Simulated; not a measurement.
Molecular dynamics of CH6

Input:

```yaml
crystal:
  periodic: [false, false, false]
  atoms:
    - { symbol: C, position_ang: [-0.02599, 0.100422, -1.232843] }
    - { symbol: H, position_ang: [-0.88581, -0.209693, -1.862648] }
    - { symbol: H, position_ang: [0.750031, -0.633581, -1.489776] }
    - { symbol: H, position_ang: [-0.270933, -0.012195, -0.158546] }
    - { symbol: H, position_ang: [0.281911, 1.088292, -1.407336] }
    - { symbol: H, position_ang: [0.074919, -0.7416, 2.959955] }
    - { symbol: H, position_ang: [-0.607276, -0.935708, 3.294076] }
basis:
  gaussian: { orbitals: "6-31G*" }
hamiltonian:
  xc: b3lyp
md:
  timestep: 1.0
  n_steps: 266
  ensemble: nve
  temperature: 400.0
  initial_velocities: maxwell_boltzmann
  seed: 586102
  masses: [{ species: H, mass: 3.016 }]
```

Launched with:

```bash
$ dft run input.yaml --threads 1 --pin off --max-ram 2048MiB --backend cpu --events-out ev --progress --plain --runs-dir out
```

It goes on from the last frame of an earlier run, with new velocities.

Output, in part (one step line in 5, the closing report, with atoms numbered from 0):

```
md step     0: t =     0.00 fs  T =   400.0 K  F+E_penalty+E_count = -1134.44298905 eV  E_kin = 0.258520 eV  conserved = -1134.18446905 eV  (17 SCF iters)
md step     5: t =     5.00 fs  T =   265.7 K  F+E_penalty+E_count = -1134.35410498 eV  E_kin = 0.171699 eV  conserved = -1134.18240622 eV  (19 SCF iters)
md step    10: t =    10.00 fs  T =   283.0 K  F+E_penalty+E_count = -1134.36610595 eV  E_kin = 0.182897 eV  conserved = -1134.18320937 eV  (19 SCF iters)
md step    15: t =    15.00 fs  T =   438.0 K  F+E_penalty+E_count = -1134.46897247 eV  E_kin = 0.283072 eV  conserved = -1134.18589999 eV  (19 SCF iters)
md step    20: t =    20.00 fs  T =   219.1 K  F+E_penalty+E_count = -1134.32195246 eV  E_kin = 0.141610 eV  conserved = -1134.18034256 eV  (18 SCF iters)
md step    25: t =    25.00 fs  T =   332.7 K  F+E_penalty+E_count = -1134.39844264 eV  E_kin = 0.215032 eV  conserved = -1134.18341083 eV  (18 SCF iters)
md step    30: t =    30.00 fs  T =   253.0 K  F+E_penalty+E_count = -1134.34486835 eV  E_kin = 0.163508 eV  conserved = -1134.18136004 eV  (18 SCF iters)
md step    35: t =    35.00 fs  T =   310.3 K  F+E_penalty+E_count = -1134.38279685 eV  E_kin = 0.200515 eV  conserved = -1134.18228155 eV  (18 SCF iters)
md step    40: t =    40.00 fs  T =   404.3 K  F+E_penalty+E_count = -1134.44576267 eV  E_kin = 0.261307 eV  conserved = -1134.18445564 eV  (18 SCF iters)
md step    45: t =    45.00 fs  T =   127.2 K  F+E_penalty+E_count = -1134.26108236 eV  E_kin = 0.082227 eV  conserved = -1134.17885502 eV  (18 SCF iters)
md step    50: t =    50.00 fs  T =   415.2 K  F+E_penalty+E_count = -1134.45392000 eV  E_kin = 0.268353 eV  conserved = -1134.18556711 eV  (18 SCF iters)
md step    55: t =    55.00 fs  T =   315.7 K  F+E_penalty+E_count = -1134.38714731 eV  E_kin = 0.204064 eV  conserved = -1134.18308293 eV  (18 SCF iters)
md step    60: t =    60.00 fs  T =   303.5 K  F+E_penalty+E_count = -1134.37950459 eV  E_kin = 0.196169 eV  conserved = -1134.18333581 eV  (18 SCF iters)
md step    65: t =    65.00 fs  T =   328.0 K  F+E_penalty+E_count = -1134.39573917 eV  E_kin = 0.211974 eV  conserved = -1134.18376542 eV  (18 SCF iters)
md step    70: t =    70.00 fs  T =   169.1 K  F+E_penalty+E_count = -1134.28812724 eV  E_kin = 0.109258 eV  conserved = -1134.17886919 eV  (18 SCF iters)
md step    75: t =    75.00 fs  T =   471.5 K  F+E_penalty+E_count = -1134.49057687 eV  E_kin = 0.304736 eV  conserved = -1134.18584060 eV  (18 SCF iters)
md step    80: t =    80.00 fs  T =   217.3 K  F+E_penalty+E_count = -1134.32192681 eV  E_kin = 0.140412 eV  conserved = -1134.18151485 eV  (18 SCF iters)
md step    85: t =    85.00 fs  T =   275.6 K  F+E_penalty+E_count = -1134.36083544 eV  E_kin = 0.178131 eV  conserved = -1134.18270422 eV  (19 SCF iters)
md step    90: t =    90.00 fs  T =   368.2 K  F+E_penalty+E_count = -1134.42136912 eV  E_kin = 0.237961 eV  conserved = -1134.18340844 eV  (18 SCF iters)
md step    95: t =    95.00 fs  T =   218.1 K  F+E_penalty+E_count = -1134.32103611 eV  E_kin = 0.140927 eV  conserved = -1134.18010954 eV  (19 SCF iters)
md step   100: t =   100.00 fs  T =   390.6 K  F+E_penalty+E_count = -1134.43811384 eV  E_kin = 0.252450 eV  conserved = -1134.18566376 eV  (18 SCF iters)
md step   105: t =   105.00 fs  T =   194.6 K  F+E_penalty+E_count = -1134.30663745 eV  E_kin = 0.125773 eV  conserved = -1134.18086404 eV  (19 SCF iters)
md step   110: t =   110.00 fs  T =   363.0 K  F+E_penalty+E_count = -1134.41813195 eV  E_kin = 0.234617 eV  conserved = -1134.18351503 eV  (19 SCF iters)
md step   115: t =   115.00 fs  T =   373.8 K  F+E_penalty+E_count = -1134.42632838 eV  E_kin = 0.241611 eV  conserved = -1134.18471733 eV  (19 SCF iters)
md step   120: t =   120.00 fs  T =   151.0 K  F+E_penalty+E_count = -1134.27830762 eV  E_kin = 0.097572 eV  conserved = -1134.18073601 eV  (19 SCF iters)
md step   125: t =   125.00 fs  T =   441.1 K  F+E_penalty+E_count = -1134.47117879 eV  E_kin = 0.285096 eV  conserved = -1134.18608285 eV  (18 SCF iters)
md step   130: t =   130.00 fs  T =   236.8 K  F+E_penalty+E_count = -1134.33323129 eV  E_kin = 0.153061 eV  conserved = -1134.18017009 eV  (18 SCF iters)
md step   135: t =   135.00 fs  T =   275.1 K  F+E_penalty+E_count = -1134.35946563 eV  E_kin = 0.177796 eV  conserved = -1134.18166994 eV  (18 SCF iters)
md step   140: t =   140.00 fs  T =   254.2 K  F+E_penalty+E_count = -1134.34662116 eV  E_kin = 0.164308 eV  conserved = -1134.18231316 eV  (18 SCF iters)
md step   145: t =   145.00 fs  T =   254.9 K  F+E_penalty+E_count = -1134.34668035 eV  E_kin = 0.164751 eV  conserved = -1134.18192967 eV  (19 SCF iters)
md step   150: t =   150.00 fs  T =   480.7 K  F+E_penalty+E_count = -1134.49768372 eV  E_kin = 0.310693 eV  conserved = -1134.18699054 eV  (19 SCF iters)
md step   155: t =   155.00 fs  T =   137.4 K  F+E_penalty+E_count = -1134.26912241 eV  E_kin = 0.088783 eV  conserved = -1134.18033921 eV  (19 SCF iters)
md step   160: t =   160.00 fs  T =   328.6 K  F+E_penalty+E_count = -1134.39665504 eV  E_kin = 0.212391 eV  conserved = -1134.18426360 eV  (19 SCF iters)
md step   165: t =   165.00 fs  T =   358.1 K  F+E_penalty+E_count = -1134.41569370 eV  E_kin = 0.231454 eV  conserved = -1134.18423938 eV  (19 SCF iters)
md step   170: t =   170.00 fs  T =   244.4 K  F+E_penalty+E_count = -1134.33933731 eV  E_kin = 0.157935 eV  conserved = -1134.18140255 eV  (18 SCF iters)
md step   175: t =   175.00 fs  T =   305.4 K  F+E_penalty+E_count = -1134.38076463 eV  E_kin = 0.197384 eV  conserved = -1134.18338094 eV  (18 SCF iters)
md step   180: t =   180.00 fs  T =   153.4 K  F+E_penalty+E_count = -1134.27805099 eV  E_kin = 0.099150 eV  conserved = -1134.17890086 eV  (18 SCF iters)
md step   185: t =   185.00 fs  T =   382.7 K  F+E_penalty+E_count = -1134.43119120 eV  E_kin = 0.247339 eV  conserved = -1134.18385197 eV  (18 SCF iters)
md step   190: t =   190.00 fs  T =   318.8 K  F+E_penalty+E_count = -1134.38989406 eV  E_kin = 0.206018 eV  conserved = -1134.18387620 eV  (18 SCF iters)
md step   195: t =   195.00 fs  T =   182.5 K  F+E_penalty+E_count = -1134.29986888 eV  E_kin = 0.117923 eV  conserved = -1134.18194578 eV  (19 SCF iters)
md step   200: t =   200.00 fs  T =   417.8 K  F+E_penalty+E_count = -1134.45561704 eV  E_kin = 0.270018 eV  conserved = -1134.18559879 eV  (18 SCF iters)
md step   205: t =   205.00 fs  T =   227.4 K  F+E_penalty+E_count = -1134.32753318 eV  E_kin = 0.146942 eV  conserved = -1134.18059150 eV  (19 SCF iters)
md step   210: t =   210.00 fs  T =   341.1 K  F+E_penalty+E_count = -1134.40516052 eV  E_kin = 0.220455 eV  conserved = -1134.18470560 eV  (19 SCF iters)
md step   215: t =   215.00 fs  T =   262.0 K  F+E_penalty+E_count = -1134.35216681 eV  E_kin = 0.169322 eV  conserved = -1134.18284473 eV  (18 SCF iters)
md step   220: t =   220.00 fs  T =   242.5 K  F+E_penalty+E_count = -1134.33716814 eV  E_kin = 0.156745 eV  conserved = -1134.18042328 eV  (19 SCF iters)
md step   225: t =   225.00 fs  T =   421.1 K  F+E_penalty+E_count = -1134.45636205 eV  E_kin = 0.272177 eV  conserved = -1134.18418536 eV  (18 SCF iters)
md step   230: t =   230.00 fs  T =   115.6 K  F+E_penalty+E_count = -1134.25407318 eV  E_kin = 0.074720 eV  conserved = -1134.17935316 eV  (18 SCF iters)
md step   235: t =   235.00 fs  T =   395.8 K  F+E_penalty+E_count = -1134.44132341 eV  E_kin = 0.255838 eV  conserved = -1134.18548567 eV  (18 SCF iters)
md step   240: t =   240.00 fs  T =   323.1 K  F+E_penalty+E_count = -1134.39140480 eV  E_kin = 0.208839 eV  conserved = -1134.18256534 eV  (19 SCF iters)
md step   245: t =   245.00 fs  T =   256.2 K  F+E_penalty+E_count = -1134.34709406 eV  E_kin = 0.165552 eV  conserved = -1134.18154220 eV  (19 SCF iters)
md step   250: t =   250.00 fs  T =   329.2 K  F+E_penalty+E_count = -1134.39700362 eV  E_kin = 0.212732 eV  conserved = -1134.18427179 eV  (18 SCF iters)
md step   255: t =   255.00 fs  T =   219.8 K  F+E_penalty+E_count = -1134.32306942 eV  E_kin = 0.142036 eV  conserved = -1134.18103367 eV  (19 SCF iters)
md step   260: t =   260.00 fs  T =   458.9 K  F+E_penalty+E_count = -1134.48271160 eV  E_kin = 0.296611 eV  conserved = -1134.18610044 eV  (19 SCF iters)
md step   265: t =   265.00 fs  T =   271.5 K  F+E_penalty+E_count = -1134.35818074 eV  E_kin = 0.175457 eV  conserved = -1134.18272362 eV  (19 SCF iters)
md step   266: t =   266.00 fs  T =   346.9 K  F+E_penalty+E_count = -1134.40943161 eV  E_kin = 0.224233 eV  conserved = -1134.18519908 eV  (18 SCF iters)
Total energy: -1134.40959419 eV, -41.6887836561 hartree
Atom 0 at    -0.133797     0.127988    -1.085593 Å, force     0.634586     0.061522     2.081317 eV/Å
Atom 1 at    -0.442031    -0.630406    -1.774882 Å, force    -0.166551    -0.437047    -0.731534 eV/Å
Atom 2 at     0.743923    -0.280527    -0.496436 Å, force    -0.660171     0.453015    -0.780068 eV/Å
Atom 3 at    -0.950614     0.215686    -0.301293 Å, force     0.750326     0.506183    -1.098407 eV/Å
Atom 4 at     0.177661     1.067977    -1.600512 Å, force    -0.557274    -0.579441     0.517381 eV/Å
Atom 5 at     0.327060    -0.744139     2.256753 Å, force     0.339027     0.364383    -0.341927 eV/Å
Atom 6 at    -0.083821    -1.182855     2.665684 Å, force    -0.339942    -0.368615     0.353236 eV/Å
Dipole moment:     0.001669    -0.013709    -0.002352 e Å
```

All steps were run. The conserved energy stayed within 0.81 meV per atom of its start (net change -0.1 meV per atom), so the integration is sound. A run of 0.27 ps of so small a system gives no equilibrium averages.

The same pairs are bonded in the first frame and the last. Pairs count as bonded within 1.25 times the sum of covalent radii (0.12 Å more for H–H).

Last frame:

```xyz
7
Properties=species:S:1:pos:R:3
C -0.134 0.128 -1.086
H -0.442 -0.630 -1.775
H 0.744 -0.281 -0.496
H -0.951 0.216 -0.301
H 0.178 1.068 -1.601
H 0.327 -0.744 2.257
H -0.084 -1.183 2.666
```

Run time: 2.5 min on 1 thread of Intel(R) Xeon(R) Platinum 8375C CPU @ 2.90GHz (Ice Lake), on a shared host, peak memory 0.093 GiB.
